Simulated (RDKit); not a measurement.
# One shape, several levels: C2H4FNO (SMILES FC1NCO1)

We compute a comparison of 3 runs (MMFF94, UFF, extended Hückel) of C2H4FNO. Input form: a Python script.

Program for the calculation: RDKit 2026.09.1.

**1. The molecule**

The species is C2H4FNO (9 atoms), meant as a singlet with charge 0. As SMILES, `FC1NCO1`. Geometry: relaxed at GFN2-xTB.

Bond lengths: F1–C2 1.364 Å, C2–N3 1.436 Å, N3–C4 1.458 Å, C2–O5 1.392 Å, C4–O5 1.427 Å, C2–H6 1.103 Å, N3–H7 1.009 Å, C4–H8 1.097 Å, C4–H9 1.095 Å. Some angles: F1–C2–N3 111.7°, F1–C2–O5 112.2°, N3–C2–O5 93.3°, C2–N3–C4 86.3°, N3–C4–O5 91.0°, C2–O5–C4 89.2°, F1–C2–H6 105.4°, N3–C2–H6 119.5°, O5–C2–H6 114.7°, C2–N3–H7 118.1°.

**2. The energy at MMFF94 (run 1)**

Contents of mol.sdf:

```

     RDKit          3D

  9  9  0  0  0  0  0  0  0  0999 V2000
   -0.5731    2.0162   -0.1138 F   0  0  0  0  0  0  0  0  0  0  0  0
   -0.0075    0.8362   -0.4994 C   0  0  1  0  0  0  0  0  0  0  0  0
    0.6134    0.1596    0.6048 N   0  0  0  0  0  0  0  0  0  0  0  0
   -0.3370   -0.9184    0.3569 C   0  0  0  0  0  0  0  0  0  0  0  0
   -0.9550   -0.1660   -0.6864 O   0  0  0  0  0  0  0  0  0  0  0  0
    0.5901    1.0775   -1.3946 H   0  0  0  0  0  0  0  0  0  0  0  0
    1.6003   -0.0436    0.5443 H   0  0  0  0  0  0  0  0  0  0  0  0
    0.0787   -1.8631   -0.0140 H   0  0  0  0  0  0  0  0  0  0  0  0
   -1.0100   -1.0982    1.2023 H   0  0  0  0  0  0  0  0  0  0  0  0
  2  1  1  0
  3  2  1  0
  4  3  1  0
  5  4  1  0
  5  2  1  0
  2  6  1  6
  7  3  1  0
  8  4  1  0
  9  4  1  0
M  END
$$$$
```

Contents of ff.py:

```python
# MMFF94 energy with RDKit
import json
import numpy as np
from rdkit import Chem
from rdkit.Chem import AllChem

molecule = Chem.MolFromMolFile("mol.sdf", removeHs=False)
symbols = [a.GetSymbol() for a in molecule.GetAtoms()]
start = molecule.GetConformer().GetPositions().copy()

props = AllChem.MMFFGetMoleculeProperties(molecule, mmffVariant="MMFF94")
ff = AllChem.MMFFGetMoleculeForceField(molecule, props)
e = ff.CalcEnergy()
g = np.array(ff.CalcGrad()).reshape(-1, 3)
print(f"MMFF94 energy {e:.5f} kcal/mol, gradient norm {np.linalg.norm(g):.4f} kcal/mol/angstrom")
print("atom  type  charge   gradient")
for i, a in enumerate(symbols):
    print(f"{a:<2}{i + 1:<3} {props.GetMMFFAtomType(i):4d} {props.GetMMFFPartialCharge(i):8.4f}  " + " ".join(f"{c:9.4f}" for c in g[i]))
names = ["Bond", "Angle", "StretchBend", "Oop", "Torsion", "VdW", "Ele"]
terms = []
for name in names:
    for other in names:
        getattr(props, f"SetMMFF{other}Term")(other == name)
    terms.append(AllChem.MMFFGetMoleculeForceField(molecule, props).CalcEnergy())
    print(f"{name:<12} {terms[-1]:11.5f} kcal/mol")
json.dump(dict(symbols=symbols, start=start.tolist(), energy=e, gradient=g.tolist(), charges_other=[props.GetMMFFPartialCharge(i) for i in range(len(symbols))], atom_types=[str(props.GetMMFFAtomType(i)) for i in range(len(symbols))], energy_term_names=names, energy_terms=terms), open("results.json", "w"))
```

Command:

```sh
$ python ff.py
```

Output:

```text
MMFF94 energy -25.38707 kcal/mol, gradient norm 106.6726 kcal/mol/angstrom
atom  type  charge   gradient
F 1     11  -0.2980    -1.8150   12.9175   -4.1372
C 2     20   0.7655   -13.9241  -91.3026   19.8897
N 3      8  -0.7792    17.0438    9.4940   -1.7184
C 4     20   0.4675    -1.2745   19.5240  -14.7203
O 5      6  -0.5158     3.1546   25.3459   -6.6061
H 6      5   0.0000    -5.0076   19.5001   -4.3056
H 7     23   0.3600     2.1386    4.3318   10.6676
H 8      5   0.0000    -1.2277   -2.4866   -1.7627
H 9      5   0.0000     0.9118    2.6759    2.6929
Bond             1.11377 kcal/mol
Angle            4.05655 kcal/mol
StretchBend     -0.41392 kcal/mol
Oop              0.00000 kcal/mol
Torsion          4.89884 kcal/mol
VdW              0.98669 kcal/mol
Ele            -36.02899 kcal/mol
```

Wall time 0.18 s (1 thread of Intel Xeon Platinum 8488C (Sapphire Rapids), shared host).

**3. A single-point energy at UFF (run 2)**

Contents of mol.xyz:

```xyz
9

F     -0.573090     2.016180    -0.113780
C     -0.007530     0.836200    -0.499450
N      0.613440     0.159550     0.604790
C     -0.337020    -0.918430     0.356890
O     -0.954990    -0.166010    -0.686410
H      0.590150     1.077500    -1.394620
H      1.600280    -0.043650     0.544300
H      0.078720    -1.863120    -0.014040
H     -1.009970    -1.098230     1.202320
```

Contents of ff.py:

```python
import json
import numpy as np
from rdkit import Chem
from rdkit.Chem import AllChem
from rdkit.Chem import rdDetermineBonds

m = Chem.MolFromXYZFile("mol.xyz")
rdDetermineBonds.DetermineBonds(m, charge=0)
print("perceived SMILES:", Chem.MolToSmiles(Chem.RemoveHs(m)))
symbols = [a.GetSymbol() for a in m.GetAtoms()]
start = m.GetConformer().GetPositions().copy()

ff = AllChem.UFFGetMoleculeForceField(m)
e = ff.CalcEnergy()
g = np.array(ff.CalcGrad()).reshape(-1, 3)
print(f"UFF energy {e:.5f} kcal/mol, gradient norm {np.linalg.norm(g):.4f} kcal/mol/angstrom")
json.dump(dict(symbols=symbols, start=start.tolist(), energy=e, gradient=g.tolist()), open("results.json", "w"))
```

Command:

```sh
$ python ff.py
```

Output:

```text
perceived SMILES: F[C@H]1NCO1
UFF energy 86.30760 kcal/mol, gradient norm 134.7525 kcal/mol/angstrom
```

Wall time 0.2 s (1 thread of Intel Xeon Platinum 8488C (Sapphire Rapids), shared host).

**4. The charge distribution at extended Hückel (run 3)**

mol.xyz is that of step 3.

Contents of run.py:

```python
import json
import numpy as np
from rdkit import Chem
from rdkit.Chem import AllChem
from rdkit.Chem import rdDetermineBonds
from rdkit.Chem import rdEHTTools

m = Chem.MolFromXYZFile("mol.xyz")
symbols = [a.GetSymbol() for a in m.GetAtoms()]
start = m.GetConformer().GetPositions().copy()

ok, res = rdEHTTools.RunMol(m, keepOverlapAndHamiltonianMatrices=True)
if not ok:
    raise RuntimeError("the extended Hueckel run failed")
eps = np.array(res.GetOrbitalEnergies())
nel = res.numElectrons
homo = (nel + 1) // 2 - 1
print(f"{res.numOrbitals} orbitals, {nel} valence electrons, sum of one-electron energies {res.totalEnergy:.4f} eV")
for i in range(max(0, homo - 8), min(len(eps), homo + 6)):
    print(f"{i + 1:4d} {eps[i]:10.4f} eV", "(HOMO)" if i == homo else "(LUMO)" if i == homo + 1 else "")
q = np.array(res.GetAtomicCharges())
print("Mulliken charges:", " ".join(f"{a}{i + 1}={c:+.3f}" for i, (a, c) in enumerate(zip(symbols, q))))
op = res.GetReducedOverlapPopulationMatrix()
pairs = [(k, i, op[i * (i + 1) // 2 + k]) for i in range(len(symbols)) for k in range(i) if abs(op[i * (i + 1) // 2 + k]) > 0.1]
print("reduced overlap populations above 0.1")
for k, i, p in pairs:
    print(f"  {symbols[k]}{k + 1}-{symbols[i]}{i + 1} {p:7.3f}")
json.dump(dict(symbols=symbols, start=start.tolist(), energy=res.totalEnergy * 23.060548, homo=eps[homo], lumo=eps[homo + 1] if homo + 1 < len(eps) else None, orbital_energies=eps.round(4).tolist(), charges_mulliken=q.tolist(), bond_orders=[[k + 1, i + 1, round(p, 4)] for k, i, p in pairs], nel=nel), open("results.json", "w"))
```

Command:

```sh
$ python run.py
```

Output:

```text
24 orbitals, 30 valence electrons, sum of one-electron energies -611.6748 eV
   7   -18.2699 eV
   8   -17.5042 eV
   9   -16.6439 eV
  10   -15.9338 eV
  11   -15.7504 eV
  12   -14.5764 eV
  13   -14.4244 eV
  14   -14.0985 eV
  15   -12.9883 eV (HOMO)
  16    -2.1923 eV (LUMO)
  17     1.9422 eV
  18     3.0383 eV
  19     6.3229 eV
  20     7.9946 eV
Mulliken charges: F1=-0.589 C2=+1.327 N3=-0.751 C4=+0.727 O5=-0.939 H6=-0.011 H7=+0.233 H8=+0.002 H9=+0.002
reduced overlap populations above 0.1
  F1-C2   0.494
  C2-N3   0.692
  C2-C4  -0.118
  N3-C4   0.652
  C2-O5   0.565
  C4-O5   0.515
  C2-H6   0.793
  N3-H7   0.732
  C4-H8   0.790
  C4-H9   0.796
```

Wall time 0.2 s (1 thread of Intel Xeon Platinum 8488C (Sapphire Rapids), shared host).

Atomic charges (e):

```tsv
atom	Mulliken
F1	-0.589
C2	+1.327
N3	-0.751
C4	+0.727
O5	-0.939
H6	-0.011
H7	+0.233
H8	+0.002
H9	+0.002
```

**5. The series**

```tsv
run	level	task	energy (Eh)	largest force (eV/Å)	wall time
1	MMFF94	energy	-0.040457	4.097	0.18 s
2	UFF	energy	0.137540	3.305	0.2 s
3	extended Hückel	properties	-22.478635	–	0.2 s
```

**6. What came out**

```
                      quantity         value
run 3: sum of orbital energies  -22.47863 Eh
            run 3: HOMO energy     -12.99 eV
            run 3: LUMO energy      -2.19 eV
          run 3: HOMO–LUMO gap      10.80 eV
```

What this shows: Force-field and semi-empirical energies have zeros of their own, so their totals don't compare. All runs together took 0.58 s, the longest 0.2 s.
